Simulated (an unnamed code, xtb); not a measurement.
Molecule: C₂H₄O (charge 0, triplet). SMILES of the parent species: O=CC
Structure (B3LYP-D3(BJ)/def2-TZVP (unnamed code) minimum search):
```
C
H 1 1.0889
H 1 1.0903 2 108.87
H 1 1.0968 2 109.08 3 117.99
C 1 1.5172 2 108.43 3 -119.90
O 5 1.3091 1 115.83 2 177.49
H 5 1.0999 6 112.00 1 -136.68
```
Charge 0, spin multiplicity 3.

Harmonic wavenumbers from GFN2-xTB (xtb, at its own minimum), cm⁻¹: 162, 349, 617, 901, 967, 992, 1068, 1333, 1433, 1447, 1479, 2647, 2907, 3026, 3050.

Give the harmonic wavenumbers at B3LYP-D3(BJ)/def2-TZVP (unnamed code, finite differences of forces, unscaled).

199, 367, 616, 917, 976, 1016, 1170, 1266, 1391, 1462, 1487, 2960, 2990, 3080, 3127 cm⁻¹. Zero-point energy 32.9 kcal/mol.

From these and the geometry, give the ideal-gas thermochemistry at 298.15 K and 1 atm (rigid rotor, harmonic oscillator).

Point group C1, rotational symmetry number 1. Rotational constants 48.94, 10.15, 8.985 GHz. S(trans) 37.27, S(rot) 21.80, S(vib) 4.10, S(elec, spin only) 2.18, S 65.4 cal/(mol K). H(298) - H(0) 3.14 kcal/mol; G - E(el) 16.6 kcal/mol.
